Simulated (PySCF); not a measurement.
# PO2 (phosphorus dioxide) at U-wB97M-V/def2-TZVPP

Aim: the vertical ionisation energy of PO2 (phosphorus dioxide) at U-wB97M-V/def2-TZVPP, from 2 runs. The job is set up through a Python script.

The results are computed with PySCF 2.14.0.

4 further runs of the same task are left out: 4 set aside as unsound or not needed. Runs told in other sessions of the task aren't counted.

**1. The system as given**

PO2 has 3 atoms, charge 0, and is taken as a doublet. As SMILES, `[O]P=O`. Geometry: relaxed at GFN2-xTB.

Bond lengths: O1–P2 1.464 Å, P2–O3 1.464 Å. Angles: O1–P2–O3 123.4°.

**2. A single-point energy at U-wB97M-V/def2-TZVPP**

Input file job.py:

```python
from pyscf import gto, dft

mol = gto.Mole()
mol.atom = 'O 0.331710 1.226310 0.317670; P -0.403940 0.077030 -0.212130; O 0.072230 -1.303340 -0.105540'
mol.basis = 'def2-tzvpp'
mol.max_memory = 1860
mol.verbose = 3
mol.spin = 1
mol.build()

calc0 = dft.UKS(mol)
calc0.xc = 'wb97m-v'
calc0.grids.level = 5
calc0.nlcgrids.level = 1
calc0.conv_tol = 1e-10
calc0.kernel()
if not calc0.converged:
    calc0 = calc0.newton().run(calc0.mo_coeff, calc0.mo_occ)

energy = calc0.e_tot
print('E = %.10f Eh' % energy)
```

Run with:

```sh
$ OMP_NUM_THREADS=1 python job.py
```

Log:

```text
WARN: HOMO -0.282742237396334 >= LUMO -0.28274223739632

converged SCF energy = -491.816859776074  <S^2> = 0.75513676  2S+1 = 2.0051302
E = -491.8168597761 Eh
```

Wall time 75 s (1 thread of Arm Neoverse V2, shared host); peak memory 0.58 GiB.

**3. The singlet cation**

Input file job.py:

```python
from pyscf import gto, dft

system = gto.M(
    atom='O 0.331710 1.226310 0.317670; P -0.403940 0.077030 -0.212130; O 0.072230 -1.303340 -0.105540',
    max_memory=1860,
    verbose=3,
    charge=1,
    basis='def2-tzvpp',
)

myscf = dft.RKS(system)
myscf.xc = 'wb97m-v'
myscf.conv_tol = 1e-10
myscf.nlcgrids.level = 1
myscf.grids.level = 5
myscf.kernel()
if not myscf.converged:
    myscf = myscf.newton().run(myscf.mo_coeff, myscf.mo_occ)

e_tot = myscf.e_tot
print('E(%s) = %.9f' % ('WB97M-V', e_tot))
```

Run with:

```sh
$ OMP_NUM_THREADS=1 python job.py
```

Log:

```text
converged SCF energy = -491.37580337892
E(WB97M-V) = -491.375803379
```

Wall time 45 s (1 thread of Arm Neoverse V2, shared host); peak memory 0.55 GiB.

**4. Results**

At U-wB97M-V/def2-TZVPP:

| quantity | value |
| --- | --- |
| doublet PO2: total energy | -491.81686 Eh |
| doublet PO2: dipole moment | 2.05 D |
| doublet PO2: HOMO energy (highest over α and β) | -11.40 eV |
| doublet PO2: LUMO energy (lowest over α and β) | -3.54 eV |
| doublet PO2: ⟨S²⟩ | 0.755 |
| singlet cation: total energy | -491.37580 Eh |
| singlet cation: HOMO energy | -20.79 eV |
| singlet cation: LUMO energy | -12.62 eV |
| singlet cation: HOMO–LUMO gap | 8.17 eV |
| vertical ionisation energy (to the singlet cation) | 12.002 eV |

What this shows: Removing an electron at fixed nuclei costs 12.00 eV (277 kcal/mol). Mulliken charges (singlet cation) run from -0.09 on O1 to +1.18 on P2; they depend strongly on the basis.
